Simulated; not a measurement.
Input file:

```yaml
crystal:
  periodic: [false, false, false]
  atoms:
    - {symbol: Ge, position_ang: [0.000000, 0.003809, 0.464027]}
    - {symbol: B, position_ang: [0.000000, 0.718032, -1.451954]}
    - {symbol: N, position_ang: [0.000000, -0.573961, -1.285801]}
basis:
  gaussian: {orbitals: cc-pVDZ}
total_charge: 1
magnetization: {spin_polarized: false, initial_magnetization: 1}
correlation: {method: ccsdt_q, electrons: outside_noble_gas}
```

```sh
$ dft run in.yaml --threads 2 --pin off --events-out ev --progress --plain --max-ram 24576MiB --backend cuda --devices 0, --max-vram 18GiB
```

Log:

```
1080 factors; integrals over basis functions are off by at most 2.5e-7 eV
mean field evaluation 1: about -58603.6104 eV, gradient 6.7e1 eV
mean field evaluation 2: about -58603.7505 eV, gradient 6.7e1 eV
mean field evaluation 4: about -58615.2723 eV, gradient 1.2e1 eV
mean field evaluation 8: about -58616.1506 eV, gradient 8.5e-1 eV
mean field evaluation 16: about -58616.1836 eV, gradient 2.7e-6 eV
mean field evaluation 32: about -58614.0529 eV, gradient 1.3e-1 eV
mean field evaluation 64: about -58609.6587 eV, gradient 4.0e1 eV
mean field evaluation 96: about -58614.0580 eV, gradient 4.4e-2 eV
mean field evaluation 128: about -58601.7469 eV, gradient 1.8e1 eV
mean field evaluation 160: about -58607.5654 eV, gradient 1.4e-2 eV
...
cycle  17  -8.58693711 eV  change   -8.7e-6 eV  update   3.6e-5
cycle  18  -8.58696720 eV  change   -3.0e-5 eV  update   2.0e-5
cycle  19  -8.58695946 eV  change    7.7e-6 eV  update   1.1e-5
cycle  20  -8.58695225 eV  change    7.2e-6 eV  update   6.9e-6
cycle  21  -8.58695332 eV  change   -1.1e-6 eV  update   4.6e-6
cycle  22  -8.58695735 eV  change   -4.0e-6 eV  update   3.3e-6
cycle  23  -8.58695733 eV  change    1.6e-8 eV  update   2.4e-6
cycle  24  -8.58695941 eV  change   -2.1e-6 eV  update   1.6e-6
cycle  25  -8.58696014 eV  change   -7.3e-7 eV  update   9.4e-7
cycle  26  -8.58695989 eV  change    2.5e-7 eV  update   6.3e-7
perturbative correction -0.04835801 eV, -0.0017771242 hartree
Total energy: -58624.81889624 eV, -2154.4223571075 hartree
```

Ran on 2 threads of AMD EPYC 7R13 with a shared H100 80 GB, shared host: 19 s wall, 0.84 GiB peak host memory.
